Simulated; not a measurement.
Input (CCSD(T)/cc-pVTZ single point on bent C2H+, run as a restricted singlet; the ion's ground state is a triplet):

Input:
```yaml
crystal:
  periodic: [false, false, false]
  atoms:
    - {symbol: C, position_ang: [0.76197714, 0.16421155, 0.12929809]}
    - {symbol: C, position_ang: [-0.50086338, -0.15732525, -0.14166660]}
    - {symbol: H, position_ang: [-1.56668253, -0.04131782, 0.07421100]}
basis:
  gaussian:
    orbitals: cc-pVTZ
total_charge: 1
magnetization: {spin_polarized: false}
correlation: {method: ccsd_t, electrons: outside_noble_gas}
```

Output:

```
WARN dft: RAYON_NUM_THREADS=1 ignored (pool sized by the plan → 1); use --threads N
Functional definition: HF
integrals: 0.04 GiB planned
431 factors; integrals over basis functions are off by at most 9.7e-4 eV
mean field: 0.10 GiB planned
mean field evaluation 1: about -2057.7024 eV, gradient 2.3e1 eV
mean field evaluation 2: about -2057.7067 eV, gradient 2.3e1 eV
mean field evaluation 4: about -2059.6996 eV, gradient 4.1e0 eV
mean field evaluation 8: about -2060.4406 eV, gradient 5.3e-1 eV
mean field evaluation 16: about -2060.4476 eV, gradient 1.5e-6 eV
mean field evaluation 32: about -2060.5430 eV, gradient 1.2e-3 eV
mean field evaluation 64: about -2057.5465 eV, gradient 8.5e0 eV
mean field evaluation 96: about -2060.5402 eV, gradient 1.2e-1 eV
mean field evaluation 128: about -2057.0548 eV, gradient 4.9e0 eV
mean field evaluation 160: about -2060.5430 eV, gradient 1.1e-2 eV
mean field evaluation 192: about -2041.2806 eV, gradient 2.2e1 eV
mean field -2060.54303955 eV, -75.7235600171 hartree, gradient 5.1e-7 eV, S^2 0.000000; 9 other end points of the search recorded, 0 dependent functions left out; unrestricted orbitals would lower it
mean field evaluation 224: about -2062.0999 eV, gradient 3.1e-1 eV
mean field evaluation 256: about -2060.5312 eV, gradient 2.5e0 eV
mean field evaluation 288: about -2060.6837 eV, gradient 1.5e0 eV
mean field evaluation 320: about -2061.6325 eV, gradient 2.1e0 eV
mean field evaluation 352: about -2061.8152 eV, gradient 1.8e0 eV
mean field evaluation 384: about -2060.3925 eV, gradient 8.0e-1 eV
mean field evaluation 416: about -2061.9084 eV, gradient 1.4e0 eV
mean field evaluation 448: about -2061.6803 eV, gradient 6.8e-1 eV
mean field evaluation 480: about -2060.4204 eV, gradient 2.1e0 eV
mean field evaluation 512: about -2060.5422 eV, gradient 2.3e-1 eV
mean field evaluation 544: about -2060.5430 eV, gradient 4.3e-4 eV
determinant -2060.54303955 eV, -75.7235600171 hartree, with singles and doubles -2067.52014119 eV, -75.9799637733 hartree
determinant -2060.44760312 eV, -75.7200527932 hartree, with singles and doubles -2067.76738063 eV, -75.9890496552 hartree
determinant -2060.54303955 eV, -75.7235600171 hartree, with singles and doubles -2067.40591339 eV, -75.9757659791 hartree
determinant -2060.44760312 eV, -75.7200527932 hartree, with singles and doubles -2067.77316144 eV, -75.9892620960 hartree
unrestricted determinant -2062.10115122 eV, -75.7808195650 hartree, S^2 1.2496
2 core orbitals not correlated
reference -2060.44760312 eV, -75.7200527932 hartree; 4, 4 occupied and 68, 68 virtual orbitals, 431 factors
second order -5.99963165 eV of doubles, -0.00000000 eV of singles
coupled cluster: 0.13 GiB planned
cycle   1  -7.32555987 eV  change   -1.5e-6 eV  update   2.8e-6
coupled cluster: 0.13 GiB planned
perturbative correction -0.69259118 eV, -0.0254522565 hartree
Total energy: -2068.46575417 eV, -76.0147144094 hartree
```

The reference used (-2060.4476 eV) is a saddle point of restricted Hartree–Fock, not the restricted minimum (-2060.5430 eV); of the two it gives the lower coupled-cluster energy. Its T1 diagnostic is 0.18 and its largest single amplitude 0.50, far outside the range in which single-reference CCSD(T) is trusted, so the total is only a rough value for this singlet.
